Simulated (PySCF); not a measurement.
C₄H₄S. Atoms are numbered in the order given.

```xyz
9

C      0.0000     0.7121     1.2698
C      0.0000    -0.7121     1.2698
C      0.0000    -1.2349     0.0031
S      0.0000     0.0000    -1.1895
C      0.0000     1.2349     0.0031
H      0.0000     1.3256     2.1718
H      0.0000    -1.3256     2.1718
H      0.0000    -2.2830    -0.2933
H      0.0000     2.2830    -0.2933
```
Charge 0, spin multiplicity 1.

The structure is a stationary point at PBE0-D3(BJ)/def2-SVP.

Calculation: PBE/def2-TZVP (PySCF).

ESP charges are fitted to the potential on shells at 1.4 to 2.0 van der Waals radii. Atomic charges (e):

```
atom  Löwdin  ESP fit  meta-Löwdin    IAO
----  ------  -------  -----------  -----
C1     -0.21    -0.15        -0.15  -0.18
C2     -0.21    -0.15        -0.15  -0.18
C3     -0.41    -0.23        -0.28  -0.34
S4      0.71     0.06         0.31   0.37
C5     -0.41    -0.23        -0.28  -0.34
H6      0.14     0.16         0.13   0.16
H7      0.14     0.16         0.13   0.16
H8      0.13     0.20         0.14   0.17
H9      0.13     0.20         0.14   0.17
```

Computed Mayer and Wiberg (Löwdin basis) orders of the bonds:
| bond | Mayer | Wiberg |
|---|---|---|
| C1–C2 | 1.29 | 1.46 |
| C2–C3 | 1.63 | 1.80 |
| C3–S4 | 1.27 | 1.59 |
| C1–C5 | 1.63 | 1.80 |
| S4–C5 | 1.27 | 1.59 |
| C1–H6 | 0.95 | 0.83 |
| C2–H7 | 0.95 | 0.83 |
| C3–H8 | 0.93 | 0.88 |
| C5–H9 | 0.93 | 0.88 |
